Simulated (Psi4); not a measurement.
**C2H2S (ethynethiol) at B3LYP/6-31G(d) (Cartesian functions)**

Aim: the vertical ionisation energy of C2H2S (ethynethiol) at B3LYP/6-31G* (Cartesian functions), from 2 runs. 

The results are computed with Psi4 1.11.

1 further run of the same task is left out (set aside as unsound or not needed).

## (1) Starting point

C2H2S has 5 atoms, charge 0, and is taken as a singlet. SMILES: `C#CS`. Geometry: relaxed at PBE0-D4/def2-TZVP.

Bond lengths: C1–C2 1.204 Å, C2–S3 1.679 Å, C1–H4 1.064 Å, S3–H5 1.346 Å. Angles: C1–C2–S3 175.2°, C2–C1–H4 179.3°, C2–S3–H5 96.7°.

## (2) Energy and forces at B3LYP/6-31G(d) (Cartesian functions)

c2h2s.inp reads:

```
memory 1600 MB

molecule system {
  0 1
  C     -1.196800    -0.342000     0.001900
  C      0.000700    -0.223700     0.026100
  S      1.678900    -0.197600     0.083400
  H     -2.256800    -0.433400    -0.021800
  H      1.823900     1.123100    -0.131000
  symmetry c1
}

set basis 6-31G*
set puream false
set e_convergence 1e-09
set d_convergence 1e-08
set scf_type pk
set dft_radial_points 99
set dft_spherical_points 590

energy_value, wavefunction = gradient("b3lyp", return_wfn=True)
oeprop(wavefunction, "WIBERG_LOWDIN_INDICES", "MULLIKEN_CHARGES", "LOWDIN_CHARGES", title="B3LYP")
print_variables()
```

Launch:

```bash
$ psi4 -i c2h2s.inp -o c2h2s.out -n 1
```

c2h2s.out:

```text
[...]
  Running in c1 symmetry.
[...]
  Nuclear repulsion =   78.999381575899974
[...]
  Multiplicity = 1
[...]
  Nalpha       = 15
  Nbeta        = 15
[...]
    Number of basis functions: 53
[...]
   @RKS iter   1:  -475.33286585921707   -1.63236e-01   1.05035e-02 DIIS/ADIIS
[...]
   @RKS iter  11:  -475.51444023330413   -1.42109e-12   4.49099e-09 DIIS
[...]
    Orbital Energies [Eh]
    ---------------------
    Doubly Occupied:
       1A    -88.916238     2A    -10.211880     3A    -10.191298
       4A     -7.979008     5A     -5.944171     6A     -5.940236
       7A     -5.933407     8A     -0.816332     9A     -0.721620
      10A     -0.544248    11A     -0.487469    12A     -0.401463
      13A     -0.341408    14A     -0.282848    15A     -0.237405
[...]
  @RKS Final Energy:  -475.51444023330413
   => Energetics <=
    Nuclear Repulsion Energy =             78.9993815758999745
    One-Electron Energy =                -809.7021580070997970
    Two-Electron Energy =                 285.2092301700287180
    DFT Exchange-Correlation Energy =     -30.0208939721330417
    Empirical Dispersion Energy =           0.0000000000000000
    VV10 Nonlocal Energy =                  0.0000000000000000
    Total Energy =                       -475.5144402333041285
[...]
 Multipole Moments:
 ------------------------------------------------------------------------------------
     Multipole            Electronic (a.u.)      Nuclear  (a.u.)        Total (a.u.)
 ------------------------------------------------------------------------------------
 L = 1.  Multiply by 2.5417464519 to convert [e a0] to [Debye]
 Dipole X            :          1.5406013           -1.6366175           -0.0960162
 Dipole Y            :         -0.6789494            1.0482953            0.3693459
 Dipole Z            :          0.1694747           -0.2344416           -0.0649669
 Magnitude           :                                                    0.3871126
[...]
  -Total Gradient:
     Atom            X                  Y                   Z
    ------   -----------------  -----------------  -----------------
       1        0.013281113161     0.001831555648     0.000184221506
       2       -0.001416736415     0.000198786995    -0.000088344605
       3       -0.011017408682     0.001908076789    -0.000720394597
       4        0.001560226758    -0.000182041308     0.000087769720
       5       -0.002407562310    -0.003756246637     0.000536711617
[...]
  Mulliken Charges: (a.u.)
   Center  Symbol    Alpha    Beta     Spin     Total
       1     C     3.10357  3.10357  0.00000 -0.20714
       2     C     3.05635  3.05635  0.00000 -0.11270
       3     S     7.99284  7.99284  0.00000  0.01433
       4     H     0.40563  0.40563  0.00000  0.18873
       5     H     0.44161  0.44161  0.00000  0.11678
   Total alpha = 15.00000, Total beta = 15.00000, Total charge =  0.00000
  Lowdin Charges: (a.u.)
   Center  Symbol    Alpha    Beta     Spin     Total
       1     C     3.11312  3.11312  0.00000 -0.22625
[...]
```

It took 15 s on 1 thread of AMD EPYC 7R43 (Zen 3), shared host; peak memory 0.6 GiB.

## (3) The doublet cation

job.json reads:

```json
{
  "schema_name": "qcschema_input",
  "schema_version": 1,
  "molecule": {
    "schema_name": "qcschema_molecule",
    "schema_version": 2,
    "symbols": ["C", "C", "S", "H", "H"],
    "geometry": [-2.26162423, -0.64628633, 0.00359048, 0.00132281, -0.42273173, 0.04932185, 3.17266119, -0.37340988, 0.15760316, -4.26473392, -0.8190073, -0.04119603, 3.44667148, 2.12235141, -0.24755412],
    "molecular_charge": 1,
    "molecular_multiplicity": 2,
    "fix_symmetry": "c1"
  },
  "driver": "gradient",
  "model": {
    "method": "b3lyp",
    "basis": "6-31G*"
  },
  "keywords": {
    "reference": "uks",
    "puream": false,
    "e_convergence": 1e-09,
    "d_convergence": 1e-08,
    "scf_type": "pk",
    "dft_radial_points": 99,
    "dft_spherical_points": 590,
    "maxiter": 100,
    "scf_properties": ["WIBERG_LOWDIN_INDICES", "MAYER_INDICES", "QUADRUPOLE"]
  }
}
```

Launch:

```bash
$ psi4 --qcschema job.json -n 1 --memory 1600MB
```

stdout:

```text
[...]
  Running in c1 symmetry.
[...]
  Nuclear repulsion =   78.999381590977592
[...]
  Multiplicity = 2
[...]
  Nalpha       = 15
  Nbeta        = 14
[...]
    Number of basis functions: 53
[...]
   @UKS iter   1:  -475.00967537143634    1.59955e-01   9.74408e-03 DIIS/ADIIS
[...]
   @UKS iter  15:  -475.17908679874580   -1.13687e-12   4.21749e-09 DIIS
[...]
   @S^2 Observed:                7.602776375E-01
[...]
    Orbital Energies [Eh]
    ---------------------
    Alpha Occupied:
       1A    -89.224082     2A    -10.499924     3A    -10.497269
       4A     -8.282951     5A     -6.245795     6A     -6.245597
       7A     -6.241143     8A     -1.104211     9A     -1.020140
      10A     -0.808675    11A     -0.758569    12A     -0.673102
      13A     -0.634241    14A     -0.557999    15A     -0.537805
    Alpha Virtual:
      16A     -0.255518    17A     -0.222389    18A     -0.200134
      19A     -0.175249    20A     -0.078627    21A     -0.010288
      22A      0.090280    23A      0.108343    24A      0.109159
      25A      0.217769    26A      0.280540    27A      0.287112
[...]
  @UKS Final Energy:  -475.17908679874580
   => Energetics <=
    Nuclear Repulsion Energy =             78.9993815909775918
    One-Electron Energy =                -801.1329230071455640
    Two-Electron Energy =                 276.7075651070426261
    DFT Exchange-Correlation Energy =     -29.7531104896204184
    Empirical Dispersion Energy =           0.0000000000000000
    VV10 Nonlocal Energy =                  0.0000000000000000
    Total Energy =                       -475.1790867987458000
[...]
 Multipole Moments:
 ------------------------------------------------------------------------------------
     Multipole            Electronic (a.u.)      Nuclear  (a.u.)        Total (a.u.)
 ------------------------------------------------------------------------------------
 L = 1.  Multiply by 2.5417464519 to convert [e a0] to [Debye]
 Dipole X            :          1.1305609           -1.6366175           -0.5060567
 Dipole Y            :         -0.6146038            1.0482953            0.4336915
 Dipole Z            :          0.1437369           -0.2344416           -0.0907047
 Magnitude           :                                                    0.6726136
 L = 2.  Multiply by 1.3450342976 to convert [e a0^2] to [Debye ang]
 Quadrupole XX       :       -181.4179418          177.7755419           -3.6423999
 Quadrupole XY       :        -11.6654340           14.0058464            2.3404124
[...]
  -Total Gradient:
     Atom            X                  Y                   Z
    ------   -----------------  -----------------  -----------------
       1        0.048077105417     0.005438980536     0.000860708258
       2       -0.079306925772    -0.006337193854    -0.001858341863
       3        0.023398240534     0.008016561313    -0.000473032017
       4        0.009101186804     0.000651398743     0.000224440181
       5       -0.001269955736    -0.007769676467     0.001246200406
[...]
```

The result, in JSON:

```text
{
 "driver": "gradient",
 "model": {
  "method": "b3lyp",
  "basis": "6-31G*"
 },
 "success": true,
 "return_result": [0.04807710541659482, 0.005438980536127097, 0.0008607082582397509, -0.0793069257722161, -0.006337193854370329, -0.0018583418625831623, 0.023398240533704484, 0.008016561313322484, -0.000473032016791719, 0.00910118680422975, 0.0006513987434770621, 0.00022444018111892304, -0.0012699557355037826, -0.007769676466911762, 0.0012462004055411452],
 "properties": {
  "calcinfo_nbasis": 53,
  "calcinfo_nmo": 53,
  "calcinfo_nalpha": 15,
  "calcinfo_nbeta": 14,
  "calcinfo_natom": 5,
  "nuclear_repulsion_energy": 78.99938159097759,
  "return_energy": -475.1790867987458,
  "return_gradient": [0.04807710541659482, 0.005438980536127097, 0.0008607082582397509, -0.0793069257722161, -0.006337193854370329, -0.0018583418625831623, 0.023398240533704484, 0.008016561313322484, -0.000473032016791719, 0.00910118680422975, 0.0006513987434770621, 0.00022444018111892304, -0.0012699557355037826, -0.007769676466911762, 0.0012462004055411452],
  "scf_one_electron_energy": -801.1329230071456,
  "scf_two_electron_energy": 276.7075651070426,
  "scf_xc_energy": -29.75311048962042,
  "scf_dipole_moment": [-0.5060566864007887, 0.4336914722034121, -0.09070471792293527],
  "scf_total_energy": -475.1790867987458,
  "scf_total_gradient": [0.04807710541659482, 0.005438980536127097, 0.0008607082582397509, -0.0793069257722161, -0.006337193854370329, -0.0018583418625831623, 0.023398240533704484, 0.008016561313322484, -0.000473032016791719, 0.00910118680422975, 0.0006513987434770621, 0.00022444018111892304, -0.0012699557355037826, -0.007769676466911762, 0.0012462004055411452],
  "scf_iterations": 15
 }
}
```

Run time: 26 s. Hardware: 1 thread of AMD EPYC 7R43 (Zen 3), shared host; peak memory 0.57 GiB.

## (4) What came out

At B3LYP/6-31G* (Cartesian functions):

```
                                          quantity          value
                       singlet C2H2S: total energy  -475.51444 Eh
                      singlet C2H2S: dipole moment         0.98 D
                        singlet C2H2S: HOMO energy       -6.46 eV
                        singlet C2H2S: LUMO energy       -0.08 eV
                      singlet C2H2S: HOMO–LUMO gap        6.38 eV
           singlet C2H2S: largest force on an atom     0.689 eV/Å
                      doublet cation: total energy  -475.17909 Eh
doublet cation: HOMO energy (highest over α and β)      -14.63 eV
 doublet cation: LUMO energy (lowest over α and β)      -11.79 eV
                              doublet cation: ⟨S²⟩          0.760
          doublet cation: largest force on an atom     4.092 eV/Å
vertical ionisation energy (to the doublet cation)       9.125 eV
```

The vertical ionisation energy comes to 9.13 eV (210 kcal/mol). The largest force (singlet C2H2S) is 0.69 eV/Å: the shape isn't a stationary point for this species at this level. The negative HOMO energy of the first species, 6.46 eV, lies 2.67 eV below that difference. Mulliken charges (singlet C2H2S) run from -0.21 on C1 to +0.19 on H4.
